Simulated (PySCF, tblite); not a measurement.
# Complex of formic acid and acetonitrile

A gas-phase complex of formic acid and acetonitrile; neutral, singlet. The structure comes from a short search (6 tight-binding starts) and was relaxed by PBE0-D3(BJ)/def2-SVPD; another way of binding may lie lower. No frequency run checks that it is a minimum.

```tsv
part	name	SMILES	atoms	charge	multiplicity
1	formic acid	O=CO	1–5	0	1
2	acetonitrile	CC#N	6–11	0	1
```

Coordinates in Å:
```
O1      0.958   -0.330   -0.021
C2     -0.282    0.117   -0.021
O3     -0.640    1.229    0.278
H4      1.583    0.379    0.263
H5     -0.980   -0.681   -0.342
C6      1.014    3.912    1.321
C7      1.882    2.786    1.052
N8      2.525    1.853    0.822
H9      1.288    4.766    0.688
H10    -0.014    3.596    1.092
H11     1.084    4.205    2.377
```

Contacts between parts, classed by geometry: H4···N8 1.836 Å (hydrogen bond, 172°).

Interaction energies are complex less parts, with the parts frozen as they stand in it; counterpoise-corrected, in kcal/mol (PySCF).

(1) Give the interaction energy at each level run.

(2) What holds them together? Decompose the wB97M-D3(BJ)/def2-SVPD energy: frozen parts, their antisymmetrised product, then relaxation.

The parts were also relaxed and run alone, at the levels used for the complex: shieldings by PBE0/pcSseg-2; core levels by delta-SCF with SCAN, pcX-2 on the ionised atom and pcseg-1 elsewhere, spin-free X2C.

Values alone: O1–H4 bond (Å): 0.970; shielding of H4 (ppm): 25.31; shielding of N8 (ppm): -38.2; shielding of O1 (ppm): 117.7; O1 1s core level (eV): 540.76; C2 1s core level (eV): 295.67; N8 1s core level (eV): 405.35.

(3) What does binding change?

Results:

(1) 
```json
{"level": "wB97M-D3(BJ)/def2-SVPD", "interaction": "-9.89", "superposition error removed": "-1.14"}
{"level": "PBE0-D3(BJ)/def2-SVPD", "interaction": "-10.28", "superposition error removed": "-1.12"}
```

(2) electrostatic -14.3, Pauli repulsion +13.7, orbital relaxation -8.6, dispersion correction -1.9 kcal/mol, which sum to the value before the counterpoise correction; the Pauli term holds the exchange-correlation of the frozen density too. Of the attraction, 58 % is electrostatic, 35 % is orbital relaxation, 8 % is dispersion correction.

(3) 
```
             property   alone  in the complex  change
       O1–H4 bond (Å)   0.970           0.987  +0.017
shielding of H4 (ppm)   25.31           20.48   -4.83
shielding of N8 (ppm)   -38.2           -19.2   +19.0
shielding of O1 (ppm)   117.7           105.8   -11.9
O1 1s core level (eV)  540.76          539.66   -1.10
C2 1s core level (eV)  295.67          295.10   -0.57
N8 1s core level (eV)  405.35          405.60   +0.25
```

The core-hole states of C2, N8 are spin-contaminated (⟨S²⟩ 0.80, 0.81 against 0.75 for a pure doublet), so those values and differences from them are less sure.
